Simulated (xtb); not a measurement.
xtb input (GFN1-xTB):

```bash
xtb mol.xyz --gfn 1 --opt tight --chrg 0 --uhf 0
```
mol.xyz:
```
12

C      0.00645702     0.00137118     1.45419528
C      0.00055087     0.00011698     0.12406297
H      0.00482541     0.92504598     2.01974462
H      0.01311859    -0.92123548     2.02144868
C     -0.00871144     1.26990929    -0.67778781
H     -0.00983323     2.15257845    -0.03893565
H      0.86531059     1.32034450    -1.33448046
H     -0.88895351     1.31247184    -1.32668362
C      0.00270273    -1.27118527    -0.67544245
H      0.00950511    -2.15264813    -0.03496206
H     -0.87711609    -1.32285146    -1.32425130
H      0.87714802    -1.31497880    -1.33204813
```

End of the output:

```
     1   6 C        2   6 C                                       1.3255743 (max)
     1   6 C        3   1 H                                       1.0819699 (min)
     1   6 C        4   1 H                                       1.0819699
     5   6 C        6   1 H                                       1.0901051
     5   6 C        7   1 H                                       1.0918430
     5   6 C        8   1 H                                       1.0918430
     9   6 C       10   1 H                                       1.0901051
     9   6 C       11   1 H                                       1.0918430
     9   6 C       12   1 H                                       1.0918430

 * 2 distinct bonds (by element types)

   Z      Z             #   av. dist./Å        max./Å        min./Å
Note: The following floating-point exceptions are signalling: IEEE_DENORMAL
normal termination of xtb
   1 H    6 C           8     1.0889403     1.0918430     1.0819699
   6 C    6 C           1     1.3255743     1.3255743     1.3255743

optimized geometry written to: xtbopt.xyz

           -------------------------------------------------
          | TOTAL ENERGY              -12.751495288818 Eh   |
          | GRADIENT NORM               0.000375421765 Eh/α |
          | HOMO-LUMO GAP               5.308885501452 eV   |
           -------------------------------------------------

------------------------------------------------------------------------
------------------------------------------------------------------------
 total:
 SCF:
 ANC optimizer:
```
